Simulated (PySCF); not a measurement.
# PO2 (phosphorus dioxide) at USCS-MP2/def2-TZVPP

What is the vertical ionisation energy of PO2 (phosphorus dioxide) at USCS-MP2/def2-TZVPP? The job is set up through a Python script.

The results are computed with PySCF 2.14.0.

4 further runs of the same task are left out: 4 set aside as unsound or not needed. Runs told in other sessions of the task aren't counted.

## 1. Starting point

PO2: 3 atoms, total charge 0, spin state doublet. As SMILES, `[O]P=O`. The shape is that of a GFN2-xTB optimisation.

Bond lengths: O1–P2 1.464 Å, P2–O3 1.464 Å. Angles: O1–P2–O3 123.4°.

## 2. A single-point energy at USCS-MP2/def2-TZVPP

geometry.xyz

```xyz
3

O      0.331710     1.226310     0.317670
P     -0.403940     0.077030    -0.212130
O      0.072230    -1.303340    -0.105540
```

input.py

```python
# phosphorus dioxide
from pyscf import gto, scf, mp

molecule = gto.M(
    atom='geometry.xyz',
    max_memory=1860,
    basis='def2-tzvpp',
    spin=1,
    verbose=3,
)

mf = scf.UHF(molecule)
mf.conv_tol = 1e-10
mf.kernel()
if not mf.converged:
    mf = mf.newton().run(mf.mo_coeff, mf.mo_occ)

pt = mp.MP2(mf, frozen=7).run()
e_final = mf.e_tot + 1.2 * pt.e_corr_os + pt.e_corr_ss / 3
print(f'total energy: {e_final:.8f} hartree')
```

On the command line:

```sh
$ OMP_NUM_THREADS=1 python input.py
```

Standard output:

```text
converged SCF energy = -490.530990394153  <S^2> = 0.78112236  2S+1 = 2.0308839
E(UMP2) = -491.131739065416  E_corr = -0.600748671263088
E(SCS-UMP2) = -491.111966017388  E_corr = -0.580975623235558
total energy: -491.11196602 hartree
```

It took 5.4 s on 1 thread of Arm Neoverse V2, shared host; peak memory 0.27 GiB.

## 3. The singlet cation

input.py

```python
from pyscf import gto, mp

mol = gto.Mole()
mol.atom = 'O 0.331710 1.226310 0.317670; P -0.403940 0.077030 -0.212130; O 0.072230 -1.303340 -0.105540'
mol.basis = 'def2-tzvpp'
mol.spin = 0
mol.verbose = 3
mol.max_memory = 1860
mol.charge = 1
mol.build()

hf = mol.RHF()
hf.conv_tol = 1e-10
hf.kernel()
if not hf.converged:
    hf = hf.newton().run(hf.mo_coeff, hf.mo_occ)

pt = mp.MP2(hf, frozen=7).run()
e_tot = hf.e_tot + 1.2 * pt.e_corr_os + pt.e_corr_ss / 3
print('Final energy', e_tot)
```

On the command line:

```sh
$ OMP_NUM_THREADS=1 python input.py
```

Standard output:

```text
converged SCF energy = -490.077092318149
E(RMP2) = -490.711165289782  E_corr = -0.634072971632553
E(SCS-RMP2) = -490.693323529891  E_corr = -0.616231211741467
Final energy -490.6933235298909
```

Run time: 2.5 s. Hardware: 1 thread of Arm Neoverse V2, shared host; peak memory 0.26 GiB.

## 4. Outcome

Level: USCS-MP2/def2-TZVPP, 7 core orbitals frozen.

| quantity | value |
| --- | --- |
| doublet PO2: total energy | -491.11197 Eh |
| doublet PO2: dipole moment (Hartree–Fock density) | 2.60 D |
| doublet PO2: HOMO energy (Hartree–Fock orbitals) (highest over α and β) | -13.31 eV |
| doublet PO2: LUMO energy (Hartree–Fock orbitals) (lowest over α and β) | -1.39 eV |
| doublet PO2: correlation energy (7 core orbitals frozen) | -581.0 mEh |
| doublet PO2: ⟨S²⟩ of the reference determinant | 0.781 |
| singlet cation: total energy | -490.69332 Eh |
| singlet cation: HOMO energy (Hartree–Fock orbitals) | -22.19 eV |
| singlet cation: LUMO energy (Hartree–Fock orbitals) | -11.20 eV |
| singlet cation: HOMO–LUMO gap (Hartree–Fock orbitals) | 10.99 eV |
| singlet cation: correlation energy (7 core orbitals frozen) | -616.2 mEh |
| vertical ionisation energy (to the singlet cation) | 11.392 eV |

In words: The vertical ionisation energy comes to 11.39 eV (263 kcal/mol). Mulliken charges (singlet cation) of the mean-field density run from -0.20 on O1 to +1.40 on P2.
